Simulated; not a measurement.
A nudged elastic band was laid between two geometries of ClH + H6Si2 (10 atoms, charge 0, multiplicity 1).

Level of theory: RKS B3LYP-D4/def2-SVP.

```yaml
movable_images: 7
climbing_image: yes
spring: 5.0 eV/Å²
optimiser: quadratic models (default)
start_path: through a guess of the saddle point
force_threshold: 0.03 eV/Å
iteration_limit: 60
end_points: relaxed
```

First end point:

```xyz
10
Properties=species:S:1:pos:R:3
Si 0.328 -0.072 0.060
Si 0.257 -0.021 2.418
H -0.883 -0.836 2.936
H 1.512 -0.596 2.989
H 0.106 1.373 2.925
H 1.750 -0.192 -0.383
H -0.244 1.172 -0.526
H -0.422 -1.254 -0.454
Cl -3.104 0.679 1.098
H -3.060 -0.254 1.990
```

Last end point:

```xyz
10
Properties=species:S:1:pos:R:3
Si -0.416 0.299 -0.705
Si -0.226 -0.350 3.283
H -0.584 -0.798 4.659
H 0.998 -1.073 2.832
H 0.039 1.116 3.286
H 0.616 0.716 0.281
H -0.059 0.805 -2.057
H -0.534 -1.182 -0.727
Cl -2.244 1.119 -0.151
H -1.348 -0.650 2.352
```

Task: Which bonds break or form, and what moves?

Result: Bonds broken: Si1–Si2, Cl9–H10. Bonds formed: Si1–Cl9, Si2–H10. ClH + H6Si2 becomes ClH3Si + H4Si.

Task: Give the energies along the band, and the barrier.

Result: The run converged. The highest image is number 3 of 0 to 8, 1.80 eV above the first end and 2.64 eV above the last; the last end lies 0.84 eV below the first. Neighbouring images differ by up to 1.5 eV, so the band resolves the path poorly. A vibrational analysis at the climbing image gives one clearly imaginary mode, 888i cm⁻¹: a first-order saddle point. The orbitals stay closed-shell, which can raise the energy where a bond breaks towards radicals; this wasn't checked here.

```json
{"image": "0", "path coordinate (Å)": "0.00", "energy (eV)": "0.00", "Si1–Si2 (Å)": "2.36", "Cl9–H10 (Å)": "1.29", "Si1–Cl9 (Å)": "3.66"}
{"image": "1", "path coordinate (Å)": "1.23", "energy (eV)": "0.01", "Si1–Si2 (Å)": "2.35", "Cl9–H10 (Å)": "1.29", "Si1–Cl9 (Å)": "3.71"}
{"image": "2", "path coordinate (Å)": "2.45", "energy (eV)": "0.26", "Si1–Si2 (Å)": "2.38", "Cl9–H10 (Å)": "1.30", "Si1–Cl9 (Å)": "3.31"}
{"image": "3", "path coordinate (Å)": "3.68", "energy (eV)": "1.80", "Si1–Si2 (Å)": "2.62", "Cl9–H10 (Å)": "1.77", "Si1–Cl9 (Å)": "2.63"}
{"image": "4", "path coordinate (Å)": "4.80", "energy (eV)": "0.33", "Si1–Si2 (Å)": "3.22", "Cl9–H10 (Å)": "2.19", "Si1–Cl9 (Å)": "2.16"}
{"image": "5", "path coordinate (Å)": "5.91", "energy (eV)": "-0.69", "Si1–Si2 (Å)": "3.82", "Cl9–H10 (Å)": "2.54", "Si1–Cl9 (Å)": "2.08"}
{"image": "6", "path coordinate (Å)": "7.03", "energy (eV)": "-0.84", "Si1–Si2 (Å)": "4.31", "Cl9–H10 (Å)": "3.13", "Si1–Cl9 (Å)": "2.08"}
{"image": "7", "path coordinate (Å)": "8.15", "energy (eV)": "-0.85", "Si1–Si2 (Å)": "4.20", "Cl9–H10 (Å)": "3.22", "Si1–Cl9 (Å)": "2.08"}
{"image": "8", "path coordinate (Å)": "9.27", "energy (eV)": "-0.84", "Si1–Si2 (Å)": "4.05", "Cl9–H10 (Å)": "3.19", "Si1–Cl9 (Å)": "2.08"}
```

Task: What is the geometry of the highest image?

Result: 
```xyz
10
Properties=species:S:1:pos:R:3
Si -0.266 0.030 0.054
Si -0.036 0.004 2.667
H -1.094 -0.099 3.707
H 0.883 -1.162 2.708
H 0.684 1.300 2.751
H 1.211 0.144 0.353
H -0.624 1.308 -0.596
H -0.417 -1.265 -0.640
Cl -2.831 -0.186 0.610
H -1.267 -0.074 1.439
```

Run time: 2.4 min on 2 threads of AMD EPYC 9R45 96-Core Processor (Zen 5), on a shared host, peak memory 0.21 GiB.
